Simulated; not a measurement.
**Nudged elastic band run: BH4O2**

Input:

```yaml
crystal:
  periodic: [false, false, false]
  atoms:
    - { symbol: B, position_ang: [-0.404007, -0.035214, -0.621003] }
    - { symbol: H, position_ang: [0.065336, 0.51503, 2.200659] }
    - { symbol: O, position_ang: [0.782154, -0.53703, -0.292614] }
    - { symbol: H, position_ang: [0.92699, -0.507483, 0.704081] }
    - { symbol: H, position_ang: [-0.80828, 0.04579, -1.773239] }
    - { symbol: O, position_ang: [0.640405, -0.265596, 2.344424] }
    - { symbol: H, position_ang: [-0.005496, -0.968496, 2.554892] }
magnetization:
  spin_polarized: true
  initial_magnetization: 1
basis:
  gaussian: { orbitals: def2-SVP }
hamiltonian:
  xc: pbe
neb:
  order_check: false
  images: 7
  f_tol: 0.05
  max_iterations: 60
  final_atoms:
    - { symbol: B, position_ang: [-0.1527116, 0.07044791, 0.16259594] }
    - { symbol: H, position_ang: [0.61791079, -0.41535783, 2.14103118] }
    - { symbol: O, position_ang: [1.22008366, 0.13730192, -0.03393715] }
    - { symbol: H, position_ang: [1.5354228, -0.49869778, -0.70532225] }
    - { symbol: H, position_ang: [-0.90161987, -0.62710671, -0.50854082] }
    - { symbol: O, position_ang: [-0.30629111, -0.58744406, 1.84680092] }
    - { symbol: H, position_ang: [-0.81569266, 0.16785754, 2.2145722] }
  initial_path:
    images:
      - { positions_ang: [[-0.404007, -0.035214, -0.621003], [0.065336, 0.51503, 2.200659], [0.782154, -0.53703, -0.292614], [0.92699, -0.507483, 0.704081], [-0.80828, 0.04579, -1.773239], [0.640405, -0.265596, 2.344424], [-0.005496, -0.968496, 2.554892]] }
      - { positions_ang: [[-0.29937894, -0.03174724, -0.46829716], [0.04852127, 0.3933576, 2.00771152], [0.897417, -0.42150643, -0.39440264], [1.07560904, -0.64024341, 0.32347985], [-0.8584184, 0.0300469, -1.48427904], [0.47608675, -0.18081147, 2.44281893], [-0.14273471, -0.90209495, 2.69016854]] }
      - { positions_ang: [[-0.19475089, -0.02828047, -0.31559132], [0.03170653, 0.27168521, 1.81476405], [1.01268, -0.30598286, -0.49619127], [1.22422808, -0.77300383, -0.0571213], [-0.9085568, 0.01430381, -1.19531909], [0.3117685, -0.09602695, 2.54121386], [-0.27997343, -0.8356939, 2.82544508]] }
      - { positions_ang: [[-0.09012283, -0.02481371, -0.16288549], [0.0148918, 0.15001281, 1.62181657], [1.127943, -0.19045929, -0.59797991], [1.37284712, -0.90576424, -0.43772245], [-0.9586952, -0.00143929, -0.90635913], [0.14745026, -0.01124242, 2.63960879], [-0.41721214, -0.76929286, 2.96072162]] }
      - { positions_ang: [[0.01450522, -0.02134695, -0.01017965], [-0.00192293, 0.02834041, 1.42886909], [1.243206, -0.07493572, -0.69976854], [1.52146616, -1.03852466, -0.8183236], [-1.00883361, -0.01718239, -0.61739917], [-0.01686799, 0.0735421, 2.73800371], [-0.55445086, -0.70289181, 3.09599816]] }
      - { positions_ang: [[-0.02729898, 0.00160177, 0.03301425], [0.1530355, -0.08258415, 1.60690962], [1.23742542, -0.02187631, -0.53331069], [1.52495532, -0.90356794, -0.79007326], [-0.98203017, -0.16966347, -0.59018459], [-0.08922377, -0.09170444, 2.51520301], [-0.61976131, -0.48520447, 2.87564167]] }
      - { positions_ang: [[-0.06910319, 0.02455048, 0.07620814], [0.30799393, -0.19350871, 1.78495014], [1.23164483, 0.0311831, -0.36685285], [1.52844448, -0.76861122, -0.76182293], [-0.95522674, -0.32214455, -0.56297], [-0.16157955, -0.25695098, 2.29240231], [-0.68507176, -0.26751713, 2.65528518]] }
      - { positions_ang: [[-0.11090739, 0.0474992, 0.11940204], [0.46295236, -0.30443327, 1.96299066], [1.22586424, 0.08424251, -0.200395], [1.53193364, -0.6336545, -0.73357259], [-0.92842331, -0.47462563, -0.53575541], [-0.23393533, -0.42219752, 2.06960161], [-0.75038221, -0.04982979, 2.43492869]] }
      - { positions_ang: [[-0.1527116, 0.07044791, 0.16259594], [0.61791079, -0.41535783, 2.14103118], [1.22008366, 0.13730192, -0.03393715], [1.5354228, -0.49869778, -0.70532225], [-0.90161987, -0.62710671, -0.50854082], [-0.30629111, -0.58744406, 1.84680092], [-0.81569266, 0.16785754, 2.2145722]] }
```

Command:

```bash
$ dft run input.yaml --threads 1 --pin off --max-ram 2048MiB --backend cpu --events-out ev --progress --plain --runs-dir out
```

Output, in part (warnings, iteration lines, the closing report on the highest movable image, with atoms numbered from 0):

```
NEB end point (image 0): max|allowed force component| = 1.843e-2 eV/Å (the criterion of neb.relax_end_points is 1.000e-2)
NEB end point (image 8): max|allowed force component| = 1.972e-2 eV/Å (the criterion of neb.relax_end_points is 1.000e-2)
NEB iter   1: max|band force component| = 5.140e1 eV/Å  barrier→ = 12.6900 eV  barrier← = 12.4826 eV  Δτ_max = 0.2000 Å  (286 SCF iters)
NEB iter   2: max|band force component| = 1.396e1 eV/Å  barrier→ = 3.8113 eV  barrier← = 3.6040 eV  Δτ_max = 0.1978 Å  (235 SCF iters)
NEB iter   3: max|band force component| = 5.969e0 eV/Å  barrier→ = 2.3096 eV  barrier← = 2.1023 eV  Δτ_max = 0.2000 Å  (235 SCF iters)
NEB iter   4: max|band force component| = 2.234e0 eV/Å  barrier→ = 1.6658 eV  barrier← = 1.4585 eV  Δτ_max = 0.2000 Å  (228 SCF iters)
NEB iter   5: max|band force component| = 1.897e0 eV/Å  barrier→ = 1.1962 eV  barrier← = 0.9889 eV  Δτ_max = 0.1966 Å  (224 SCF iters)
NEB iter   6: max|band force component| = 1.242e0 eV/Å  barrier→ = 1.1602 eV  barrier← = 0.9528 eV  Δτ_max = 0.1014 Å  (226 SCF iters)
NEB iter   7: max|band force component| = 1.316e0 eV/Å  barrier→ = 1.0549 eV  barrier← = 0.8475 eV  Δτ_max = 0.0500 Å  (211 SCF iters)
NEB iter   8: max|band force component| = 1.236e0 eV/Å  barrier→ = 0.9723 eV  barrier← = 0.7650 eV  Δτ_max = 0.0504 Å  (205 SCF iters)
NEB iter   9: max|band force component| = 1.027e0 eV/Å  barrier→ = 0.8942 eV  barrier← = 0.6869 eV  Δτ_max = 0.0504 Å  (210 SCF iters)
NEB iter  10: max|band force component| = 6.762e-1 eV/Å  barrier→ = 0.8149 eV  barrier← = 0.6076 eV  Δτ_max = 0.0507 Å  (210 SCF iters)
NEB iter  11: max|band force component| = 5.493e-1 eV/Å  barrier→ = 0.7239 eV  barrier← = 0.5166 eV  CI = image 4  Δτ_max = 0.0504 Å  (207 SCF iters)
NEB iter  12: max|band force component| = 5.007e-1 eV/Å  barrier→ = 0.7333 eV  barrier← = 0.5259 eV  CI = image 4  Δτ_max = 0.1006 Å  (203 SCF iters)
NEB iter  13: max|band force component| = 4.493e-1 eV/Å  barrier→ = 0.7342 eV  barrier← = 0.5269 eV  CI = image 4  Δτ_max = 0.1006 Å  (207 SCF iters)
NEB iter  14: max|band force component| = 4.356e-1 eV/Å  barrier→ = 0.7264 eV  barrier← = 0.5190 eV  CI = image 4  Δτ_max = 0.1016 Å  (208 SCF iters)
NEB iter  15: max|band force component| = 5.499e-1 eV/Å  barrier→ = 0.7098 eV  barrier← = 0.5025 eV  CI = image 4  Δτ_max = 0.0507 Å  (208 SCF iters)
NEB iter  16: max|band force component| = 5.859e-1 eV/Å  barrier→ = 0.7007 eV  barrier← = 0.4933 eV  CI = image 4  Δτ_max = 0.1017 Å  (203 SCF iters)
NEB iter  17: max|band force component| = 4.037e-1 eV/Å  barrier→ = 0.6829 eV  barrier← = 0.4756 eV  CI = image 4  Δτ_max = 0.1008 Å  (207 SCF iters)
NEB iter  18: max|band force component| = 4.316e-1 eV/Å  barrier→ = 0.6685 eV  barrier← = 0.4612 eV  CI = image 4  Δτ_max = 0.1004 Å  (204 SCF iters)
NEB iter  19: max|band force component| = 6.762e-1 eV/Å  barrier→ = 0.6551 eV  barrier← = 0.4478 eV  CI = image 4  Δτ_max = 0.0501 Å  (209 SCF iters)
NEB iter  20: max|band force component| = 5.220e-1 eV/Å  barrier→ = 0.6443 eV  barrier← = 0.4369 eV  CI = image 4  Δτ_max = 0.1038 Å  (205 SCF iters)
NEB iter  21: max|band force component| = 7.029e-1 eV/Å  barrier→ = 0.6128 eV  barrier← = 0.4054 eV  CI = image 4  Δτ_max = 0.0500 Å  (207 SCF iters)
NEB iter  22: max|band force component| = 6.685e-1 eV/Å  barrier→ = 0.5911 eV  barrier← = 0.3838 eV  CI = image 4  Δτ_max = 0.0997 Å  (203 SCF iters)
NEB iter  23: max|band force component| = 5.677e-1 eV/Å  barrier→ = 0.5568 eV  barrier← = 0.3495 eV  CI = image 4  Δτ_max = 0.0960 Å  (201 SCF iters)
NEB iter  24: max|band force component| = 4.249e-1 eV/Å  barrier→ = 0.5383 eV  barrier← = 0.3310 eV  CI = image 4  Δτ_max = 0.1971 Å  (203 SCF iters)
NEB iter  25: max|band force component| = 1.687e0 eV/Å  barrier→ = 0.6035 eV  barrier← = 0.3961 eV  CI = image 2  Δτ_max = 0.1004 Å  (208 SCF iters)
NEB iter  26: max|band force component| = 9.064e-1 eV/Å  barrier→ = 0.5020 eV  barrier← = 0.2947 eV  CI = image 4  Δτ_max = 0.1915 Å  (207 SCF iters)
NEB iter  27: max|band force component| = 3.260e-1 eV/Å  barrier→ = 0.5115 eV  barrier← = 0.3041 eV  CI = image 4  Δτ_max = 0.1987 Å  (213 SCF iters)
NEB iter  28: max|band force component| = 5.856e-1 eV/Å  barrier→ = 0.5107 eV  barrier← = 0.3033 eV  CI = image 4  Δτ_max = 0.0995 Å  (214 SCF iters)
NEB iter  29: max|band force component| = 2.060e-1 eV/Å  barrier→ = 0.5084 eV  barrier← = 0.3010 eV  CI = image 4  Δτ_max = 0.1975 Å  (202 SCF iters)
NEB iter  30: max|band force component| = 1.658e-1 eV/Å  barrier→ = 0.5074 eV  barrier← = 0.3000 eV  CI = image 4  Δτ_max = 0.2000 Å  (213 SCF iters)
NEB iter  31: max|band force component| = 1.324e0 eV/Å  barrier→ = 0.5070 eV  barrier← = 0.2997 eV  CI = image 4  Δτ_max = 0.1020 Å  (209 SCF iters)
NEB iter  32: max|band force component| = 3.158e-1 eV/Å  barrier→ = 0.5068 eV  barrier← = 0.2994 eV  CI = image 4  Δτ_max = 0.2000 Å  (208 SCF iters)
NEB iter  33: max|band force component| = 2.641e-1 eV/Å  barrier→ = 0.5066 eV  barrier← = 0.2993 eV  CI = image 4  Δτ_max = 0.1957 Å  (208 SCF iters)
NEB iter  34: max|band force component| = 5.469e-1 eV/Å  barrier→ = 0.5065 eV  barrier← = 0.2992 eV  CI = image 4  Δτ_max = 0.0985 Å  (202 SCF iters)
NEB iter  35: max|band force component| = 9.183e-2 eV/Å  barrier→ = 0.5065 eV  barrier← = 0.2992 eV  CI = image 4  Δτ_max = 0.0917 Å  (198 SCF iters)
NEB iter  36: max|band force component| = 2.221e-1 eV/Å  barrier→ = 0.5065 eV  barrier← = 0.2992 eV  CI = image 4  Δτ_max = 0.0465 Å  (185 SCF iters)
NEB iter  37: max|band force component| = 3.220e-1 eV/Å  barrier→ = 0.5065 eV  barrier← = 0.2992 eV  CI = image 4  Δτ_max = 0.0233 Å  (183 SCF iters)
NEB iter  38: max|band force component| = 1.199e-1 eV/Å  barrier→ = 0.5065 eV  barrier← = 0.2992 eV  CI = image 4  Δτ_max = 0.0466 Å  (174 SCF iters)
NEB iter  39: max|band force component| = 5.349e-1 eV/Å  barrier→ = 0.5065 eV  barrier← = 0.2992 eV  CI = image 4  Δτ_max = 0.0232 Å  (167 SCF iters)
NEB iter  40: max|band force component| = 5.448e-2 eV/Å  barrier→ = 0.5065 eV  barrier← = 0.2992 eV  CI = image 4  Δτ_max = 0.0460 Å  (173 SCF iters)
NEB iter  41: max|band force component| = 7.275e-2 eV/Å  barrier→ = 0.5065 eV  barrier← = 0.2992 eV  CI = image 4  Δτ_max = 0.0202 Å  (168 SCF iters)
NEB iter  42: max|band force component| = 1.633e-2 eV/Å  barrier→ = 0.5065 eV  barrier← = 0.2992 eV  CI = image 4  Δτ_max = 0.0000 Å  (372 SCF iters)
Total energy: -4824.83573057 eV, -177.3094427073 hartree
Atom 0 at    -0.068731     0.139988     0.107814 Å, force    -0.000005     0.000117    -0.000131 eV/Å
Atom 1 at     0.363291     0.570768     2.043240 Å, force    -0.000064     0.000165    -0.000066 eV/Å
Atom 2 at     0.971507    -0.319969    -0.680203 Å, force     0.000016     0.000070    -0.000205 eV/Å
Atom 3 at     1.562180    -0.954996    -0.239394 Å, force    -0.000064    -0.000009     0.000145 eV/Å
Atom 4 at    -1.239807    -0.199531    -0.066869 Å, force    -0.000008    -0.000045     0.000065 eV/Å
Atom 5 at     0.250132    -0.383854     1.802928 Å, force     0.000129    -0.000425     0.000323 eV/Å
Atom 6 at    -0.641470    -0.605404     2.149683 Å, force    -0.000005     0.000128    -0.000131 eV/Å
Dipole moment:     0.029436    -0.294981     0.835984 e Å
```

The forces met the threshold. The profile has 2 maxima (images 2, 4) with wells between them (image 3): this band takes more than one step, which may be the mechanism or a detour left from its start path. A vibrational analysis at the climbing image gives one clearly imaginary mode, 517i cm⁻¹: a first-order saddle point.

Final band:

```csv
image,path coordinate (Å),energy (kJ/mol)
0,0.00,0.0
1,1.30,24.6
2,2.59,26.2
3,3.89,23.7
4,5.18,48.9
5,6.47,31.6
6,7.77,31.8
7,9.06,24.6
8,10.35,20.0
```

The run took 9.1 min on 1 thread of Arm Neoverse V1 (shared host), peak memory 0.12 GiB.
